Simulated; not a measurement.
in.yaml

```yaml
crystal:
  periodic: [false, false, false]
  atoms:
    - {symbol: F, position_ang: [0.000000, 0.000000, 1.733100]}
    - {symbol: Mg, position_ang: [0.000000, 0.000000, -0.022700]}
    - {symbol: H, position_ang: [0.000000, 0.000000, -1.710400]}
basis:
  gaussian: {orbitals: 6-31G}
magnetization: {spin_polarized: true, initial_magnetization: 2}
correlation: {method: bccd, electrons: all, diis_vectors: 2}
scf: {lower_state_search: off}
```

```sh
$ dft run in.yaml --threads 1 --pin off --events-out ev --progress --plain --max-ram 2393MiB
```

The program prints:

```
these checks for a lower state are left out or cut short: stability, starts, cluster_reference, orbital_swaps, neighbouring_geometries, increment
244 factors; integrals over basis functions are off by at most 2.3e-4 eV
mean field evaluation 1: about -8145.7672 eV, gradient 2.2e1 eV
mean field evaluation 2: about -8145.7929 eV, gradient 2.2e1 eV
mean field evaluation 4: about -8148.3192 eV, gradient 2.7e0 eV
mean field evaluation 8: about -8148.4975 eV, gradient 1.6e-1 eV
mean field -8148.49793859 eV, -299.4517759930 hartree, gradient 2.4e-6 eV, S^2 2.002412; 0 other end points of the search recorded, 0 dependent functions left out
reference -8148.49793859 eV, -299.4517759930 hartree; 12, 10 occupied and 12, 14 virtual orbitals, 244 factors
second order -3.85075244 eV of doubles, -0.00000000 eV of singles
cycle   1  -3.64531823 eV  change    2.1e-1 eV  update   8.9e-2
cycle   2  -3.80191302 eV  change   -1.6e-1 eV  update   3.9e-2
cycle   3  -3.83641034 eV  change   -3.4e-2 eV  update   2.4e-2
cycle   4  -3.82650199 eV  change    9.9e-3 eV  update   8.0e-3
cycle   5  -3.82740808 eV  change   -9.1e-4 eV  update   5.3e-3
cycle   6  -3.82406102 eV  change    3.3e-3 eV  update   3.4e-3
cycle   7  -3.82363276 eV  change    4.3e-4 eV  update   2.1e-3
cycle   8  -3.82319468 eV  change    4.4e-4 eV  update   1.2e-3
cycle   9  -3.82365954 eV  change   -4.6e-4 eV  update   5.7e-4
cycle  10  -3.82363428 eV  change    2.5e-5 eV  update   2.5e-4
cycle  11  -3.82377741 eV  change   -1.4e-4 eV  update   1.5e-4
cycle  12  -3.82378139 eV  change   -4.0e-6 eV  update   8.5e-5
cycle  13  -3.82380055 eV  change   -1.9e-5 eV  update   6.6e-5
cycle  14  -3.82381536 eV  change   -1.5e-5 eV  update   4.2e-5
cycle  15  -3.82380068 eV  change    1.5e-5 eV  update   2.8e-5
cycle  16  -3.82380931 eV  change   -8.6e-6 eV  update   1.8e-5
Total energy: -8152.32174790 eV, -299.5922983932 hartree
Checks for a lower state left out: stability, starts, cluster_reference, orbital_swaps, neighbouring_geometries, increment
```

Ran on 1 thread of Arm Neoverse N1, shared host: 0.81 s wall, 0.08 GiB peak host memory.
